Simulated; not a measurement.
## Reading a saddle point

A first-order saddle point of SiH5SO, doublet, PBE0-D4/def2-TZVP, with one imaginary mode of 486i cm⁻¹:

H1  (0.250, -0.020, 1.083)
Si2  (0.655, 0.395, -0.636)
O3  (-0.775, 1.021, -1.135)
S4  (-0.829, -0.616, 1.995)
H5  (1.706, 1.398, -0.936)
H6  (0.970, -0.933, -1.235)
H7  (-1.561, 0.598, -0.778)
H8  (-0.415, -1.843, 1.641)
(Å)

Program: an electronic-structure code. Basis: def2-TZVPP and def2-QZVPP. Cores are frozen in the correlated methods; orbitals are unrestricted. Extrapolation: Hartree–Fock as exp(−7.88 √X), correlation as X^−2.97.

Which contacts change along the imaginary mode, and what lies on either side? (Judge from chemistry; the calculation decides.)

By the calculation: The step is SiH₄O ([OH][SiH3]) + HS → SiH₃O ([OH][SiH2]) + H₂S, with the molecules in contact on both sides. Shortening one way: H1–S4; lengthening the same way: H1–Si2.
```
  pair  one side (Å)  saddle (Å)  other side (Å)
 H1–S4          2.19        1.53            1.34
H1–Si2          1.52        1.81            3.96
```

Which side is lower, and how far does the saddle lie above each? (To be estimated.)

The calculation gives: The side with H1–S4 short is lower by 3.3 kJ/mol; the saddle lies 28.5 kJ/mol above it and 25.2 kJ/mol above the other (CCSD(T) at an estimated basis limit (MP2 extrapolated from triple and quadruple zeta, plus CCSD(T) − MP2 in triple zeta); electronic energies).

No T1 diagnostic of these runs exceeds 0.016. ⟨S²⟩ of the unrestricted Hartree–Fock references: 0.75 to 0.79 (a pure state has 0.75).

Radical steps of this kind take place in plasma deposition and etching.

Labels in which every atom is bracketed show which atoms are joined, not bond orders.

For scale, one of the runs: CCSD(T)/def2-TZVPP, 185 basis functions (an equivalent command: `dft run in.yaml --threads 4`). The run took 37 s on 4 CPU threads (shared host), with 4.7 GiB of host memory at its peak.
